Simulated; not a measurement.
Reaction: C3H6O (SMILES C=CCO) → C3H5 (SMILES [CH2]C=C, doublet) + HO (SMILES [OH], doublet) (the C-O bond breaks)
Each species at its own B3LYP-D3(BJ)/def2-TZVP minimum, one conformer.

Total energies in hartree. Radicals and triplets start from unrestricted determinants; spin-orbit coupling is neglected. Correlated methods leave the cores frozen. No relativity. The UHF reference of C3H5 ([CH2]C=C, doublet) is spin-contaminated (<S^2> up to 0.20 over the pure value in the sets run).

```csv
species,HF/cc-pVTZ,CCSD(T)/cc-pVTZ,HF/cc-pVQZ,CCSD(T)/cc-pVQZ,CCSD(T)/cc-pVDZ,CCSDT(Q)/cc-pVDZ
1: C3H6O (SMILES C=CCO),-191.99761,-192.80225,-192.01169,-192.86203,-192.59676,-192.59913
"2: C3H5 (SMILES [CH2]C=C, doublet)",-116.51146,-117.03223,-116.51898,-117.06590,-116.91163,-116.91406
"3: HO (SMILES [OH], doublet)",-75.41896,-75.63769,-75.42557,-75.66159,-75.55935,-75.55979
```

**Question.** Work out the bond dissociation energy (enthalpy at 298 K, B3LYP-D3(BJ) rigid-rotor harmonic-oscillator terms) in kcal/mol: take Hartree-Fock from cc-pVQZ, extrapolate the CCSD(T) correlation energy as X^-3 (X = 3, 4), and add CCSDT(Q) - CCSD(T) in cc-pVDZ. The further terms named in the bracket sum to -0.00839 hartree. 1 hartree = 627.51 kcal/mol.

**Answer.** 
Species 1: correlation (64·(-0.85034) - 27·(-0.80464))/37 = -0.88369; step -0.00237; E1 = -192.01169 + (-0.88369) + (-0.00237) = -192.89775
Species 2: correlation (64·(-0.54692) - 27·(-0.52077))/37 = -0.56600; step -0.00243; E2 = -116.51898 + (-0.56600) + (-0.00243) = -117.08741
Species 3: correlation (64·(-0.23602) - 27·(-0.21873))/37 = -0.24864; step -0.00044; E3 = -75.42557 + (-0.24864) + (-0.00044) = -75.67465
-1·E1 +1·E2 +1·E3 -0.00839 = 0.12730 hartree = 79.9 kcal/mol.
